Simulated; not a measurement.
The input, for the program:

```yaml
crystal:
  periodic: [false, false, false]
  atoms:
    - {symbol: Al, position_ang: [-0.088601, 0.000000, 0.000000]}
    - {symbol: H, position_ang: [-0.881524, 1.373384, 0.000000]}
    - {symbol: H, position_ang: [-0.881524, -1.373384, 0.000000]}
    - {symbol: H, position_ang: [1.585399, 0.000000, 0.000000]}
    - {symbol: H, position_ang: [2.549399, 0.000000, 0.000000]}
basis:
  gaussian: {orbitals: 6-31G}
magnetization: {spin_polarized: false, initial_magnetization: 1}
hamiltonian: {pseudopotentials: {relativity: none}}
correlation: {method: ccsdt_q, electrons: outside_noble_gas}
accuracy: high
output: {forces: true}
```

```sh
$ dft run in.yaml --threads 1 --pin off --events-out ev --progress --plain --max-ram 2393MiB
```

Log:

```
469 factors; integrals over basis functions are off by at most 3.1e-9 eV
mean field evaluation 1: about -6640.7180 eV, gradient 6.5e0 eV
mean field evaluation 2: about -6640.7216 eV, gradient 6.5e0 eV
mean field evaluation 4: about -6641.2147 eV, gradient 6.0e-1 eV
mean field evaluation 8: about -6641.2292 eV, gradient 1.7e-3 eV
mean field evaluation 16: about -6641.2086 eV, gradient 6.0e-1 eV
mean field evaluation 32: about -6639.8746 eV, gradient 6.8e-2 eV
mean field -6641.22918763 eV, -244.0606710586 hartree, gradient 2.7e-8 eV, S^2 0.750000; 1 other end points of the search recorded, 0 dependent functions left out
determinant -6641.22918763 eV, -244.0606710586 hartree, with singles and doubles -6643.22121267 eV, -244.1338766285 hartree
determinant -6639.87466791 eV, -244.0108933771 hartree, with singles and doubles -6642.19287849 eV, -244.0960860444 hartree
5 core orbitals not correlated: weight in the atoms' cores, before any rotation towards them, 1.000 or more for the frozen orbitals, at most 0.000 for the correlated occupied ones
reference -6641.22918763 eV, -244.0606710586 hartree; 4, 3 occupied and 12, 13 virtual orbitals, 469 factors
second order -1.31747467 eV of doubles, -0.08740798 eV of singles
cycle   1  -1.78301133 eV  change   -3.8e-1 eV  update   5.6e-2
cycle   2  -2.00467862 eV  change   -2.2e-1 eV  update   2.7e-2
cycle   3  -2.02288414 eV  change   -1.8e-2 eV  update   9.5e-3
cycle   4  -2.02664581 eV  change   -3.8e-3 eV  update   3.8e-3
cycle   5  -2.02665777 eV  change   -1.2e-5 eV  update   1.6e-3
cycle   6  -2.02663422 eV  change    2.4e-5 eV  update   5.3e-4
cycle   7  -2.02681212 eV  change   -1.8e-4 eV  update   1.7e-4
cycle   8  -2.02679921 eV  change    1.3e-5 eV  update   7.4e-5
cycle   9  -2.02675728 eV  change    4.2e-5 eV  update   3.0e-5
cycle  10  -2.02677649 eV  change   -1.9e-5 eV  update   1.2e-5
cycle  11  -2.02677839 eV  change   -1.9e-6 eV  update   4.5e-6
cycle  12  -2.02677971 eV  change   -1.3e-6 eV  update   1.9e-6
cycle  13  -2.02677796 eV  change    1.8e-6 eV  update   7.1e-7
cycle  14  -2.02677750 eV  change    4.6e-7 eV  update   2.3e-7
cycle  15  -2.02677755 eV  change   -5.2e-8 eV  update   8.7e-8
cycle  16  -2.02677766 eV  change   -1.1e-7 eV  update   3.7e-8
cycle  17  -2.02677768 eV  change   -2.4e-8 eV  update   1.8e-8
cycle  18  -2.02677773 eV  change   -4.2e-8 eV  update   3.8e-8
cycle  19  -2.02677774 eV  change   -1.7e-8 eV  update   1.5e-8
cycle  20  -2.02677774 eV  change    3.8e-9 eV  update   5.3e-9
cycle  21  -2.02677774 eV  change    2.4e-9 eV  update   2.0e-9
cycle  22  -2.02677774 eV  change   1.4e-11 eV  update  6.1e-10
perturbative correction -0.00086359 eV, -0.0000317365 hartree
the calculation of the forces begins
Total energy: -6643.25682896 eV, -244.1351855031 hartree
Atom 0 at    -0.088601     0.000000     0.000000 Å, force    -1.255619     0.000000    -0.000000 eV/Å
Atom 1 at    -0.881524     1.373384     0.000000 Å, force    -0.409444     0.556214     0.000000 eV/Å
Atom 2 at    -0.881524    -1.373384     0.000000 Å, force    -0.409444    -0.556214     0.000000 eV/Å
Atom 3 at     1.585399     0.000000     0.000000 Å, force     1.904325    -0.000000    -0.000000 eV/Å
Atom 4 at     2.549399     0.000000     0.000000 Å, force     0.170182    -0.000000     0.000000 eV/Å
Dipole moment:    -0.007726    -0.000000     0.000000 e Å
```

Forces (eV/Å):
```
Al  -1.256  0.000  0.000
H   -0.409  0.556  0.000
H   -0.409 -0.556  0.000
H    1.904  0.000  0.000
H    0.170  0.000  0.000
```

Ran on 1 thread of Arm Neoverse V1, shared host: 8.5 s wall, 0.15 GiB peak host memory.
